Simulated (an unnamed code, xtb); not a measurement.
Isomers of C5H9P in order of energy

5 gas-phase structures of C5H9P, from a drawn sample of its isomers (lower ones may exist). Each was relaxed with GFN2-xTB; where two conformers were screened, the lower at r2SCAN-D4/def2-SVP is listed:

A. `C1CC1P1CC1`, a singlet
B. `CC(C)(C)C#P`, a singlet
C. `C=PC1CCC1`, a singlet
D. `CC1=CCPC1`, a singlet
E. `CC1=CCCP1`, a singlet

Estimate their order in r2SCAN-D4/def2-SVP energy at these geometries, lowest first.

Calculated order at r2SCAN-D4/def2-SVP: D (0.0), E (1.6), B (15.2), A (25.2), C (32.8) kcal/mol.

Energies above the lowest of each column, in kcal/mol; the last columns are at PBE-D3(BJ)/def2-SVP geometries and were run for some of them only (a dash: not run or not comparable):

| structure | GFN2-xTB | HF/STO-3G | r2SCAN-D4/def2-SVP | PBE-D3(BJ)/def2-SVP | CCSD(T)/def2-SVP + ΔMP2/def2-TZVPP |
| --- | --- | --- | --- | --- | --- |
| D | 0.0 | 0.0 | 0.0 | 0.0 | 0.0 |
| E | 2.2 | 2.1 | 1.6 | 1.6 | 1.7 |
| B | 20.3 | 42.4 | 15.2 | 17.7 | 9.9 |
| A | 24.5 | 36.1 | 25.2 | – | – |
| C | 26.8 | 41.4 | 32.8 | – | – |

Every level run on D puts it lowest or level with the lowest. Flexible structures stand in one conformer each, not always the lowest. Frequencies (GFN2-xTB) were run for B, D, E alone. The ΔMP2 step shifts differences by up to 3.3 kcal/mol, which makes them less sure. ΔMP2 is the change of the MP2 energy from the smaller to the larger basis.

Over these structures GFN2-xTB departs from r2SCAN-D4/def2-SVP by 2.5 kcal/mol on average once a common shift is removed. The r2SCAN-D4/def2-SVP energy: about 1.9 s on a shared host (unnamed code).

Hardware for the timed runs behind this: 4 threads of Arm Neoverse V1. The machines were shared, and the unnamed code was a development build.
